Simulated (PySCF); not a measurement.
Ionisation of diethyl ether

System: `CCOCC` (C4H10O). Optimised structure (Å), atoms numbered from 1:
```
C    -2.3358   -0.2419   -0.1988
C    -0.9155    0.2537   -0.3311
O    -0.1654   -0.2414    0.7423
C     1.1382    0.2603    0.8417
C     2.0943   -0.2792   -0.2082
H    -2.9547    0.1203   -1.0330
H    -2.7790    0.1066    0.7456
H    -2.3586   -1.3416   -0.1994
H    -0.4922   -0.0717   -1.3027
H    -0.8916    1.3643   -0.3338
H     1.4923   -0.0242    1.8451
H     1.1248    1.3701    0.8073
H     1.8320    0.0555   -1.2232
H     3.1196    0.0643   -0.0026
H     2.0905   -1.3798   -0.1992
```

Energies: PBE0-D3(BJ)/ma-def2-TZVP (PySCF, density fitting, integration grid level 2) on PBE0-D3(BJ)/def2-SVP structures. The prefix ma- adds one diffuse s and one diffuse p function on all atoms but H. Zero-point and thermal terms (298.15 K, 1 bar) come from unscaled GFN2-xTB harmonic frequencies, with soft modes damped to free rotors in the entropy. These were taken at the GFN2-xTB minima.

Frontier levels of the parent: HOMO -7.32 eV, LUMO 0.15 eV.

Oxidation to the radical cation:
| Property | Result |
| --- | --- |
| Vertical ionisation energy (electronic) | 9.45 eV |
| Adiabatic ionisation energy (with zero-point energy) | 9.06 eV |
| Adiabatic, electronic part | 9.21 eV |
| Vertical gap at the product's structure | 8.90 eV |
| Inner reorganisation energy (four-point) | 550 meV |
| Relaxation of product / of parent | 243 / 307 meV |
| ⟨S²⟩ of the product | 0.755 |
| Largest spin populations | O3 0.66, H (on C4) 0.10, H (on C2) 0.09 |
| Largest changes of atomic charge | O3 0.38, H (on C2) 0.12, H (on C4) 0.09 |
| Distances that move most (Å) | C4–H 1.101 → 1.124; C2–H 1.109 → 1.122; C4–C5 1.519 → 1.506; C2–H 1.111 → 1.104 |

Measured values (NIST Chemistry WebBook, evaluated or the median of agreeing entries): vertical ionisation energy 9.63 eV (computed 9.45, difference -0.18); adiabatic ionisation energy 9.51 eV (computed 9.06, difference -0.45).

Cost: the PySCF run behind this (15 atoms in its input) took 3.4 min of wall time on one thread of Arm Neoverse N1, with a peak memory of 0.74 GiB. The host was shared with other jobs, which can slow a run.
